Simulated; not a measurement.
Spin gap: B3LYP/6-31G* against CCSD(T) for 6 period-3 main-group species (kcal/mol; each level at its own relaxed geometries; where no basis is named, def2-TZVP; correlated levels with the program's default frozen cores; DFT functionals carry a dispersion term only where D3 is named; B3LYP without a tag has the VWN-RPA local term).

```tsv
species	quantity	B3LYP/6-31G*	CCSD(T)	B3LYP/6-31G* − CCSD(T)
AlH	triplet above singlet	43.1	42.9	+0.3
Al2	quintet above triplet	44.3	35.5	+8.8
[H3Si–Si]+	triplet above singlet	20.8	20.4	+0.4
SiHF	triplet above singlet	39.1	38.1	+1.0
carbonyl sulfide	triplet above singlet	72.4	76.2	-3.7
CH2S	triplet above singlet	40.0	42.3	-2.3
```

Over these rows B3LYP/6-31G* lies above CCSD(T) in 4 and below it in 2. Mean signed difference +0.72 kcal/mol (median +0.32), mean absolute 2.74 kcal/mol. Range: -3.7 (carbonyl sulfide) to +8.8 (Al2); nearest: AlH.

Energies are electronic, between relaxed structures, without zero-point terms. CCSD(T) is a level with limits of its own, so these are differences from it and not errors. How the rows were picked: each rests on the lowest structure that CCSD(T) found for a species, and only if it has the bonds drawn (isomer and cluster sets apart). 27 such values of this class stand on points that pass the checks (modes over 15 cm⁻¹, clear bonding, no singlet with degenerate open orbitals and, where defined, T1 under 0.022 for singlets or 0.03 for open shells and <S²> within 0.1 of the pure value); d metals and atoms beyond krypton are not taken. For 18 of them B3LYP/6-31G* reaches like points (same bonds, angles within 12°, torsions within 30°, angle sums at three-coordinate atoms within 8°; open shells and d metals also within 0.045 Å and 12 % in the top mode, and no diatomic both longer by over 0.015 Å and stiffer by over 3 % at one level) that pass too; the other 9 are left out, so the spread may be understated. These 6, one a species, are a random draw from those not tabulated elsewhere. Differences are taken before rounding.

AlH, [H3Si–Si]+, SiHF, CH2S: The log notes that the restricted HF determinant, a minimum among restricted ones, is lowered by spin polarisation, as is common in HF with low-lying triplets, stretched bonds or diradicals.
